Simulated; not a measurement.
# CHNO+ (doublet): geometry and frequencies at several levels

Aim: geometry and frequencies at several levels, for CHNO+ (doublet), with the cost of each level. Charge +1. Spin multiplicity 2.

Computed with an electronic-structure code (the levels named in each step, unless a step's input says otherwise).

## (1) The system as given

Bond lengths: N1–C2 1.208 Å, C2–O3 1.135 Å, N1–H4 1.015 Å. Angles: N1–C2–O3 180.0°, C2–N1–H4 180.0°.

As a file:

```xyz
4

N     0.0000    0.0000   -0.6338
C     0.0000    0.0000    0.5738
O     0.0000    0.0000    1.7089
H     0.0000    0.0000   -1.6489
```

## (2) A rough first relaxation, PBE-D4/def2-SVP

This run stands in another session on the same molecule. It ended at:

```xyz
4

N     0.0000    0.0000   -0.6422
C     0.0000    0.0000    0.5711
O     0.0000    0.0000    1.7476
H     0.0000    0.0000   -1.6765
```

## (3) Relaxation, HF/STO-3G

The input, input.yaml:

```yaml
crystal:
  periodic: [false, false, false]
  atoms:
    - { symbol: "N", position_ang: [0.0, 0.0, -0.64224626] }
    - { symbol: C, position_ang: [0.0, 0.0, 0.57114522] }
    - { symbol: O, position_ang: [0.0, 0.0, 1.7476063] }
    - { symbol: H, position_ang: [0.0, 0.0, -1.67650526] }
magnetization:
  spin_polarized: true
  initial_magnetization: 1
total_charge: 1
basis:
  gaussian: { orbitals: STO-3G }
hamiltonian:
  xc: hf
relax:
  f_tol: 0.002
  max_steps: 150
```

Started as:

```sh
$ dft run input.yaml --threads 2 --pin off --max-ram 5120MiB --backend cpu --events-out ev --progress --plain --runs-dir out
```

What it wrote, shortened:

```text
Warning: RAYON_NUM_THREADS=2 ignored (pool sized by the plan → 2); use --threads N
[...]
Functional definition: HF
[...]
233 factors; integrals over basis functions are off by at most 1.6e-5 eV
[...]
mean field -4496.05309522 eV, -165.2269037152 hartree, gradient 1.1e-5 eV, S^2 0.983082; 0 other end points of the search recorded, 0 dependent functions left out
[...]
reference -4496.05309522 eV, -165.2269037152 hartree; 11, 10 occupied and 5, 6 virtual orbitals, 233 factors
relax step   1: F+E_penalty+E_count = -4496.05309522 eV  Δ(F+E_penalty+E_count) = +0.000e0 eV  max|allowed force component| = 7.246e0 eV/Å  Δτ_max = 0.0000 Å  (55 SCF iters, accepted)
[...]
relax step   5: F+E_penalty+E_count = -4496.46023211 eV  Δ(F+E_penalty+E_count) = -7.759e-3 eV  max|allowed force component| = 5.044e-2 eV/Å  Δτ_max = 0.0131 Å  (39 SCF iters, accepted)
[...]
relax step   6: F+E_penalty+E_count = -4496.46026892 eV  Δ(F+E_penalty+E_count) = -3.681e-5 eV  max|allowed force component| = 4.934e-4 eV/Å  Δτ_max = 0.0011 Å  (41 SCF iters, accepted)
233 factors; integrals over basis functions are off by at most 1.9e-5 eV
[...]
mean field -4496.46026892 eV, -165.2418670725 hartree, gradient 2.0e-5 eV, S^2 1.020105; 1 other end points of the search recorded, 0 dependent functions left out
[...]
reference -4496.46026892 eV, -165.2418670725 hartree; 11, 10 occupied and 5, 6 virtual orbitals, 233 factors
Total energy: -4496.46026892 eV, -165.2418670725 hartree
Atom 0 at    -0.000000     0.000000    -0.660197 Å, force     0.000000     0.000000     0.000494 eV/Å
Atom 1 at    -0.000000    -0.000000     0.529025 Å, force    -0.000000    -0.000000    -0.000149 eV/Å
Atom 2 at     0.000000     0.000000     1.838740 Å, force     0.000000     0.000000    -0.000155 eV/Å
Atom 3 at     0.000000     0.000000    -1.707568 Å, force    -0.000000     0.000000    -0.000189 eV/Å
Dipole moment:     0.000000     0.000000    -0.745582 e Å
```

Wall time 4.4 s (2 threads of Intel Xeon at 2.50GHz (Skylake/Cascade Lake), shared host); peak memory 0.11 GiB.

The steps of the relaxation:

```csv
step,energy from step 1 (eV),largest force component (eV/Å)
1,0.0000,7.2461
2,-0.3052,3.9263
3,-0.3896,1.7449
4,-0.3994,0.7540
5,-0.4071,0.0504
6,-0.4072,0.0005
```

Step 1 is the start.

Before: Bond lengths: N1–C2 1.213 Å, C2–O3 1.176 Å, N1–H4 1.034 Å. Angles: N1–C2–O3 180.0°, C2–N1–H4 180.0°.

After: Bond lengths: N1–C2 1.189 Å, C2–O3 1.310 Å, N1–H4 1.047 Å. Angles: N1–C2–O3 180.0°, C2–N1–H4 180.0°.

## (4) Frequencies, HF/STO-3G

The input, input.yaml:

```yaml
crystal:
  periodic: [false, false, false]
  atoms:
    - { symbol: "N", position_ang: [0.0, 0.0, -0.66019701] }
    - { symbol: C, position_ang: [0.0, 0.0, 0.52902487] }
    - { symbol: O, position_ang: [0.0, 0.0, 1.83874037] }
    - { symbol: H, position_ang: [0.0, 0.0, -1.70756823] }
magnetization:
  spin_polarized: true
  initial_magnetization: 1
total_charge: 1
basis:
  gaussian: { orbitals: STO-3G }
hamiltonian:
  xc: hf
phonons: {}
```

Started as:

```sh
$ dft run input.yaml --threads 2 --pin off --max-ram 5120MiB --backend cpu --events-out ev --progress --plain --runs-dir out
```

What it wrote, shortened:

```text
Warning: RAYON_NUM_THREADS=2 ignored (pool sized by the plan → 2); use --threads N
[...]
Functional definition: HF
[...]
232 factors; integrals over basis functions are off by at most 1.9e-5 eV
[...]
mean field -4496.46026218 eV, -165.2418668248 hartree, gradient 1.5e-5 eV, S^2 1.020104; 0 other end points of the search recorded, 0 dependent functions left out
[...]
reference -4496.46026218 eV, -165.2418668248 hartree; 11, 10 occupied and 5, 6 virtual orbitals, 232 factors
[...]
232 factors; integrals over basis functions are off by at most 1.9e-5 eV
mean field -4496.46025116 eV, -165.2418664198 hartree, gradient 2.0e-6 eV, S^2 1.020115; 0 other end points of the search recorded, 0 dependent functions left out
[...]
reference -4496.46025116 eV, -165.2418664198 hartree; 11, 10 occupied and 5, 6 virtual orbitals, 232 factors
[...]
232 factors; integrals over basis functions are off by at most 1.9e-5 eV
[...]
reference -4496.46010472 eV, -165.2418610384 hartree; 11, 10 occupied and 5, 6 virtual orbitals, 232 factors
[...]
232 factors; integrals over basis functions are off by at most 1.9e-5 eV
[...]
mean field -4496.46010717 eV, -165.2418611285 hartree, gradient 2.0e-6 eV, S^2 1.020273; 0 other end points of the search recorded, 0 dependent functions left out
[...]
reference -4496.46010717 eV, -165.2418611285 hartree; 11, 10 occupied and 5, 6 virtual orbitals, 232 factors
Total energy: -4496.46026218 eV, -165.2418668248 hartree
Atom 0 at     0.000000     0.000000    -0.660197 Å, force    -0.000000     0.000000     0.000493 eV/Å
Atom 1 at     0.000000     0.000000     0.529025 Å, force     0.000000    -0.000000    -0.000165 eV/Å
Atom 2 at     0.000000     0.000000     1.838740 Å, force    -0.000000     0.000000    -0.000139 eV/Å
Atom 3 at     0.000000     0.000000    -1.707568 Å, force    -0.000000    -0.000000    -0.000189 eV/Å
Dipole moment:     0.000000     0.000000    -0.745582 e Å
Vibrations: 322.40 354.92 502.71 600.49 989.85 1919.39 3836.76 cm⁻¹, zero-point energy 0.528577 eV
```

It took 6.7 s on 2 threads of Intel Xeon at 2.50GHz (Skylake/Cascade Lake), shared host; peak memory 0.078 GiB.

Harmonic frequencies (cm⁻¹; negative: imaginary): 322, 355, 503, 600, 990, 1919, 3837.

## (5) Relaxation, HF/6-31G*

The input, input.yaml:

```yaml
crystal:
  periodic: [false, false, false]
  atoms:
    - { symbol: "N", position_ang: [0.0, 0.0, -0.64224626] }
    - { symbol: C, position_ang: [0.0, 0.0, 0.57114522] }
    - { symbol: O, position_ang: [0.0, 0.0, 1.7476063] }
    - { symbol: H, position_ang: [0.0, 0.0, -1.67650526] }
magnetization:
  spin_polarized: true
  initial_magnetization: 1
total_charge: 1
basis:
  gaussian: { orbitals: "6-31G*" }
hamiltonian:
  xc: hf
relax:
  f_tol: 0.002
  max_steps: 150
```

Started as:

```sh
$ dft run input.yaml --threads 2 --pin off --max-ram 5120MiB --backend cpu --events-out ev --progress --plain --runs-dir out
```

What it wrote, shortened:

```text
Warning: RAYON_NUM_THREADS=2 ignored (pool sized by the plan → 2); use --threads N
[...]
Functional definition: HF
[...]
485 factors; integrals over basis functions are off by at most 2.5e-4 eV
[...]
mean field -4554.57166039 eV, -167.3774213197 hartree, gradient 1.5e-5 eV, S^2 0.945775; 0 other end points of the search recorded, 0 dependent functions left out
[...]
reference -4554.57166039 eV, -167.3774213197 hartree; 11, 10 occupied and 36, 37 virtual orbitals, 485 factors
relax step   1: F+E_penalty+E_count = -4554.57166039 eV  Δ(F+E_penalty+E_count) = +0.000e0 eV  max|allowed force component| = 1.756e0 eV/Å  Δτ_max = 0.0000 Å  (55 SCF iters, accepted)
[...]
relax step   5: F+E_penalty+E_count = -4554.64332051 eV  Δ(F+E_penalty+E_count) = -2.468e-4 eV  max|allowed force component| = 4.234e-3 eV/Å  Δτ_max = 0.0016 Å  (39 SCF iters, accepted)
[...]
relax step   6: F+E_penalty+E_count = -4554.64332066 eV  Δ(F+E_penalty+E_count) = -1.475e-7 eV  max|allowed force component| = 1.204e-4 eV/Å  Δτ_max = 0.0001 Å  (30 SCF iters, accepted)
485 factors; integrals over basis functions are off by at most 2.3e-4 eV
[...]
mean field -4554.64332066 eV, -167.3800547860 hartree, gradient 2.8e-5 eV, S^2 0.929580; 1 other end points of the search recorded, 0 dependent functions left out
[...]
reference -4554.64332066 eV, -167.3800547860 hartree; 11, 10 occupied and 36, 37 virtual orbitals, 485 factors
Total energy: -4554.64332066 eV, -167.3800547860 hartree
Atom 0 at    -0.000000    -0.000000    -0.630211 Å, force    -0.000000    -0.000000    -0.000120 eV/Å
Atom 1 at    -0.000000    -0.000000     0.548763 Å, force     0.000000    -0.000000     0.000008 eV/Å
Atom 2 at     0.000000     0.000000     1.719255 Å, force    -0.000000     0.000000     0.000076 eV/Å
Atom 3 at     0.000000     0.000000    -1.637808 Å, force    -0.000000     0.000000     0.000037 eV/Å
Dipole moment:     0.000000     0.000000    -0.792924 e Å
```

Run time: 7.9 s. Hardware: 2 threads of Intel Xeon at 2.50GHz (Skylake/Cascade Lake), shared host; peak memory 0.12 GiB.

Relaxation path:

```csv
step,E - E(step 1) (eV),largest force component (eV/Å)
1,0.0000,1.7563
2,-0.0688,0.4988
3,-0.0708,0.3346
4,-0.0714,0.1618
5,-0.0717,0.0042
6,-0.0717,0.0001
```

Step 1 is the start.

Before: Bond lengths: N1–C2 1.213 Å, C2–O3 1.176 Å, N1–H4 1.034 Å. Angles: N1–C2–O3 180.0°, C2–N1–H4 180.0°.

After: Bond lengths: N1–C2 1.179 Å, C2–O3 1.170 Å, N1–H4 1.008 Å. Angles: N1–C2–O3 180.0°, C2–N1–H4 180.0°.

## (6) Frequencies, HF/6-31G*

The input, input.yaml:

```yaml
crystal:
  periodic: [false, false, false]
  atoms:
    - { symbol: "N", position_ang: [0.0, 0.0, -0.63021059] }
    - { symbol: C, position_ang: [0.0, 0.0, 0.54876316] }
    - { symbol: O, position_ang: [0.0, 0.0, 1.71925537] }
    - { symbol: H, position_ang: [0.0, 0.0, -1.63780795] }
magnetization:
  spin_polarized: true
  initial_magnetization: 1
total_charge: 1
basis:
  gaussian: { orbitals: "6-31G*" }
hamiltonian:
  xc: hf
phonons: {}
```

Started as:

```sh
$ dft run input.yaml --threads 2 --pin off --max-ram 5120MiB --backend cpu --events-out ev --progress --plain --runs-dir out
```

What it wrote, shortened:

```text
Warning: RAYON_NUM_THREADS=2 ignored (pool sized by the plan → 2); use --threads N
[...]
Functional definition: HF
[...]
483 factors; integrals over basis functions are off by at most 3.2e-4 eV
[...]
mean field -4554.64331757 eV, -167.3800546725 hartree, gradient 4.1e-5 eV, S^2 0.929581; 0 other end points of the search recorded, 0 dependent functions left out
[...]
reference -4554.64331757 eV, -167.3800546725 hartree; 11, 10 occupied and 36, 37 virtual orbitals, 483 factors
[...]
483 factors; integrals over basis functions are off by at most 3.2e-4 eV
[...]
mean field -4554.64330731 eV, -167.3800542955 hartree, gradient 1.4e-6 eV, S^2 0.929584; 0 other end points of the search recorded, 0 dependent functions left out
[...]
reference -4554.64330731 eV, -167.3800542955 hartree; 11, 10 occupied and 36, 37 virtual orbitals, 483 factors
[...]
483 factors; integrals over basis functions are off by at most 3.2e-4 eV
[...]
483 factors; integrals over basis functions are off by at most 3.2e-4 eV
mean field -4554.64316687 eV, -167.3800491344 hartree, gradient 1.9e-6 eV, S^2 0.929564; 0 other end points of the search recorded, 0 dependent functions left out
[...]
reference -4554.64316687 eV, -167.3800491344 hartree; 11, 10 occupied and 36, 37 virtual orbitals, 483 factors
WARN: phonons: modes at or below zero, which the zero-point energy, F, S and C_V leave out: 1, the lowest at -415.62 cm⁻¹. A minimum has none, and a first-order saddle one
Total energy: -4554.64331757 eV, -167.3800546725 hartree
Atom 0 at     0.000000     0.000000    -0.630211 Å, force     0.000000    -0.000000    -0.000118 eV/Å
Atom 1 at     0.000000     0.000000     0.548763 Å, force    -0.000000     0.000000    -0.000009 eV/Å
Atom 2 at     0.000000     0.000000     1.719255 Å, force     0.000000    -0.000000     0.000089 eV/Å
Atom 3 at     0.000000     0.000000    -1.637808 Å, force    -0.000000    -0.000000     0.000039 eV/Å
Dipole moment:    -0.000000     0.000000    -0.792924 e Å
Vibrations: -415.62 446.45 529.24 605.55 1275.51 1605.78 3773.74 cm⁻¹, zero-point energy 0.510583 eV
```

Run time: 14 s. Hardware: 2 threads of Intel Xeon at 2.50GHz (Skylake/Cascade Lake), shared host; peak memory 0.096 GiB.

Harmonic frequencies (cm⁻¹; negative: imaginary): -416, 446, 529, 606, 1276, 1606, 3774.

## (7) Relaxation, LDA/def2-SVP

The input, input.yaml:

```yaml
crystal:
  periodic: [false, false, false]
  atoms:
    - { symbol: "N", position_ang: [0.0, 0.0, -0.64224626] }
    - { symbol: C, position_ang: [0.0, 0.0, 0.57114522] }
    - { symbol: O, position_ang: [0.0, 0.0, 1.7476063] }
    - { symbol: H, position_ang: [0.0, 0.0, -1.67650526] }
magnetization:
  spin_polarized: true
  initial_magnetization: 1
total_charge: 1
basis:
  gaussian: { orbitals: def2-SVP }
hamiltonian:
  xc: lda
relax:
  f_tol: 0.002
  max_steps: 150
```

Started as:

```sh
$ dft run input.yaml --threads 2 --pin off --max-ram 5120MiB --backend cpu --events-out ev --progress --plain --runs-dir out
```

What it wrote, shortened:

```text
Warning: RAYON_NUM_THREADS=2 ignored (pool sized by the plan → 2); use --threads N
[...]
Functional definition: SPW92
[...]
531 factors; their error is unknown
[...]
mean field -4538.91000120 eV, -166.8018659605 hartree, gradient 6.0e-5 eV, S^2 0.756184; 1 other end points of the search recorded, 0 dependent functions left out
[...]
reference -4538.91001614 eV, -166.8018665095 hartree; 11, 10 occupied and 36, 37 virtual orbitals, 531 factors
relax step   1: F+E_penalty+E_count = -4538.91000120 eV  Δ(F+E_penalty+E_count) = +0.000e0 eV  max|allowed force component| = 8.932e-1 eV/Å  Δτ_max = 0.0000 Å  (52 SCF iters, accepted)
[...]
relax step   4: F+E_penalty+E_count = -4538.91539696 eV  Δ(F+E_penalty+E_count) = -1.642e-6 eV  max|allowed force component| = 3.310e-3 eV/Å  Δτ_max = 0.0002 Å  (20 SCF iters, accepted)
[...]
relax step   5: F+E_penalty+E_count = -4538.91539701 eV  Δ(F+E_penalty+E_count) = -4.764e-8 eV  max|allowed force component| = 2.873e-5 eV/Å  Δτ_max = 0.0000 Å  (20 SCF iters, accepted)
531 factors; their error is unknown
[...]
mean field -4538.91539701 eV, -166.8020642526 hartree, gradient 6.3e-6 eV, S^2 0.755968; 2 other end points of the search recorded, 0 dependent functions left out
[...]
reference -4538.91541192 eV, -166.8020648006 hartree; 11, 10 occupied and 36, 37 virtual orbitals, 531 factors
Total energy: -4538.91541192 eV, -166.8020648006 hartree
Atom 0 at     0.000000    -0.000000    -0.636007 Å, force    -0.000000    -0.000000     0.000009 eV/Å
Atom 1 at     0.000000    -0.000000     0.570957 Å, force    -0.000000     0.000000    -0.000029 eV/Å
Atom 2 at    -0.000000     0.000000     1.740216 Å, force     0.000000     0.000000     0.000027 eV/Å
Atom 3 at    -0.000000     0.000000    -1.675166 Å, force     0.000000     0.000000    -0.000008 eV/Å
Dipole moment:    -0.000000    -0.000000    -0.808893 e Å
```

It took 6.3 s on 2 threads of Intel Xeon at 2.50GHz (Skylake/Cascade Lake), shared host; peak memory 0.13 GiB.

The steps of the relaxation:

```csv
step,E - E(step 1) (eV),largest force component (eV/Å)
1,0.0000,0.8932
2,-0.0054,0.0578
3,-0.0054,0.0186
4,-0.0054,0.0033
5,-0.0054,0.0000
```

Step 1 is the start.

Before: Bond lengths: N1–C2 1.213 Å, C2–O3 1.176 Å, N1–H4 1.034 Å. Angles: N1–C2–O3 180.0°, C2–N1–H4 180.0°.

After: Bond lengths: N1–C2 1.207 Å, C2–O3 1.169 Å, N1–H4 1.039 Å. Angles: N1–C2–O3 180.0°, C2–N1–H4 180.0°.

## (8) Frequencies, LDA/def2-SVP

The input, input.yaml:

```yaml
crystal:
  periodic: [false, false, false]
  atoms:
    - { symbol: "N", position_ang: [0.0, 0.0, -0.63600697] }
    - { symbol: C, position_ang: [0.0, 0.0, 0.57095674] }
    - { symbol: O, position_ang: [0.0, 0.0, 1.74021582] }
    - { symbol: H, position_ang: [0.0, 0.0, -1.67516559] }
magnetization:
  spin_polarized: true
  initial_magnetization: 1
total_charge: 1
basis:
  gaussian: { orbitals: def2-SVP }
hamiltonian:
  xc: lda
phonons: {}
```

Started as:

```sh
$ dft run input.yaml --threads 2 --pin off --max-ram 5120MiB --backend cpu --events-out ev --progress --plain --runs-dir out
```

What it wrote, shortened:

```text
Warning: RAYON_NUM_THREADS=2 ignored (pool sized by the plan → 2); use --threads N
[...]
Functional definition: SPW92
[...]
531 factors; their error is unknown
[...]
mean field -4538.91539701 eV, -166.8020642526 hartree, gradient 6.9e-5 eV, S^2 0.755968; 1 other end points of the search recorded, 0 dependent functions left out
[...]
reference -4538.91541192 eV, -166.8020648006 hartree; 11, 10 occupied and 36, 37 virtual orbitals, 531 factors
[...]
531 factors; their error is unknown
[...]
mean field -4538.91539792 eV, -166.8020642863 hartree, gradient 1.6e-6 eV, S^2 0.755968; 0 other end points of the search recorded, 0 dependent functions left out
[...]
reference -4538.91541283 eV, -166.8020648343 hartree; 11, 10 occupied and 36, 37 virtual orbitals, 531 factors
[...]
531 factors; their error is unknown
mean field -4538.91539792 eV, -166.8020642863 hartree, gradient 1.6e-6 eV, S^2 0.755968; 0 other end points of the search recorded, 0 dependent functions left out
[...]
reference -4538.91528569 eV, -166.8020601618 hartree; 11, 10 occupied and 36, 37 virtual orbitals, 531 factors
[...]
531 factors; their error is unknown
mean field -4538.91527215 eV, -166.8020596643 hartree, gradient 2.2e-6 eV, S^2 0.755970; 0 other end points of the search recorded, 0 dependent functions left out
[...]
reference -4538.91528707 eV, -166.8020602125 hartree; 11, 10 occupied and 36, 37 virtual orbitals, 531 factors
WARN: phonons: modes at or below zero, which the zero-point energy, F, S and C_V leave out: 1, the lowest at -323.83 cm⁻¹. A minimum has none, and a first-order saddle one
Total energy: -4538.91541192 eV, -166.8020648006 hartree
Atom 0 at     0.000000     0.000000    -0.636007 Å, force    -0.000000    -0.000000     0.000003 eV/Å
Atom 1 at     0.000000     0.000000     0.570957 Å, force    -0.000000     0.000000    -0.000020 eV/Å
Atom 2 at     0.000000     0.000000     1.740216 Å, force     0.000000     0.000000     0.000024 eV/Å
Atom 3 at     0.000000     0.000000    -1.675166 Å, force     0.000000     0.000000    -0.000007 eV/Å
Dipole moment:    -0.000000     0.000000    -0.808892 e Å
Vibrations: -323.83 460.15 543.72 596.12 1355.31 2068.93 3439.86 cm⁻¹, zero-point energy 0.524706 eV
```

It took 13 s on 2 threads of Intel Xeon at 2.50GHz (Skylake/Cascade Lake), shared host; peak memory 0.11 GiB.

Harmonic frequencies (cm⁻¹; negative: imaginary): -324, 460, 544, 596, 1355, 2069, 3440.

## (9) Relaxation, PBE-D4/def2-SVP

The input, input.yaml:

```yaml
crystal:
  periodic: [false, false, false]
  atoms:
    - { symbol: "N", position_ang: [0.0, 0.0, -0.64224626] }
    - { symbol: C, position_ang: [0.0, 0.0, 0.57114522] }
    - { symbol: O, position_ang: [0.0, 0.0, 1.7476063] }
    - { symbol: H, position_ang: [0.0, 0.0, -1.67650526] }
magnetization:
  spin_polarized: true
  initial_magnetization: 1
total_charge: 1
basis:
  gaussian: { orbitals: def2-SVP }
hamiltonian:
  xc: pbe
  dispersion: d4
relax:
  f_tol: 0.002
  max_steps: 150
```

Started as:

```sh
$ dft run input.yaml --threads 2 --pin off --max-ram 5120MiB --backend cpu --events-out ev --progress --plain --runs-dir out
```

What it wrote, shortened:

```text
Warning: RAYON_NUM_THREADS=2 ignored (pool sized by the plan → 2); use --threads N
[...]
Functional definition: PBE
[...]
531 factors; their error is unknown
[...]
mean field -4570.29182440 eV, -167.9551266916 hartree, gradient 3.4e-5 eV, S^2 0.760890; 1 other end points of the search recorded, 0 dependent functions left out
[...]
reference -4570.29184028 eV, -167.9551272754 hartree; 11, 10 occupied and 36, 37 virtual orbitals, 531 factors
relax step   1: F+E_penalty+E_count = -4570.32120542 eV  Δ(F+E_penalty+E_count) = +0.000e0 eV  max|allowed force component| = 2.293e-2 eV/Å  Δτ_max = 0.0000 Å  (49 SCF iters, accepted)
[...]
relax step   2: F+E_penalty+E_count = -4570.32120901 eV  Δ(F+E_penalty+E_count) = -3.595e-6 eV  max|allowed force component| = 9.308e-3 eV/Å  Δτ_max = 0.0002 Å  (22 SCF iters, accepted)
[...]
relax step   3: F+E_penalty+E_count = -4570.32120946 eV  Δ(F+E_penalty+E_count) = -4.517e-7 eV  max|allowed force component| = 1.295e-3 eV/Å  Δτ_max = 0.0001 Å  (21 SCF iters, accepted)
531 factors; their error is unknown
mean field -4570.29182749 eV, -167.9551268051 hartree, gradient 1.9e-5 eV, S^2 0.760896; 2 other end points of the search recorded, 0 dependent functions left out
[...]
reference -4570.29184337 eV, -167.9551273889 hartree; 11, 10 occupied and 36, 37 virtual orbitals, 531 factors
Total energy: -4570.32122535 eV, -167.9562071566 hartree
Atom 0 at    -0.000000    -0.000000    -0.642220 Å, force    -0.000000     0.000000     0.001085 eV/Å
Atom 1 at    -0.000000     0.000000     0.570917 Å, force    -0.000000     0.000000     0.000592 eV/Å
Atom 2 at     0.000000     0.000000     1.747508 Å, force     0.000000    -0.000000    -0.001295 eV/Å
Atom 3 at     0.000000     0.000000    -1.676205 Å, force     0.000000    -0.000000    -0.000382 eV/Å
Dipole moment:     0.000000     0.000000    -0.796055 e Å
```

Run time: 6.2 s. Hardware: 2 threads of Intel Xeon at 2.50GHz (Skylake/Cascade Lake), shared host; peak memory 0.14 GiB.

Step by step:

```
step  energy from step 1 (eV)  largest force component (eV/Å)
   1                   0.0000                          0.0229
   2                   0.0000                          0.0093
   3                   0.0000                          0.0013
```

Step 1 is the start.

Before: Bond lengths: N1–C2 1.213 Å, C2–O3 1.176 Å, N1–H4 1.034 Å. Angles: N1–C2–O3 180.0°, C2–N1–H4 180.0°.

After: Bond lengths: N1–C2 1.213 Å, C2–O3 1.177 Å, N1–H4 1.034 Å. Angles: N1–C2–O3 180.0°, C2–N1–H4 180.0°.

(Continued in part 2 of 2.)
